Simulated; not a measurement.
Results of PBE0 (PAW) for rock-salt SrSe.

Run with plane-wave cutoff 460 eV, 8×8×8 k mesh, Fermi–Dirac smearing 0.01 eV, scalar-relativistic PAW data made under PBE.

Properties against volume:

```json
[
 {"V (Å³/atom)": "29.274", "P (GPa)": "2.49", "direct gap at Γ (eV)": "4.788", "smallest gap on the k mesh (eV)": "3.644"},
 {"V (Å³/atom)": "30.045", "P (GPa)": "1.15", "direct gap at Γ (eV)": "4.650", "smallest gap on the k mesh (eV)": "3.707"},
 {"V (Å³/atom)": "30.559", "P (GPa)": "0.35", "direct gap at Γ (eV)": "4.562", "smallest gap on the k mesh (eV)": "3.745"},
 {"V (Å³/atom)": "31.585", "P (GPa)": "-1.05", "direct gap at Γ (eV)": "4.396", "smallest gap on the k mesh (eV)": "3.814"},
 {"V (Å³/atom)": "32.356", "P (GPa)": "-1.95", "direct gap at Γ (eV)": "4.278", "smallest gap on the k mesh (eV)": "3.860"}
]
```

The fundamental gap (3.76 eV at the equilibrium volume, on the SCF mesh) lies elsewhere than Γ–Γ.

Spin–orbit coupling is not included.
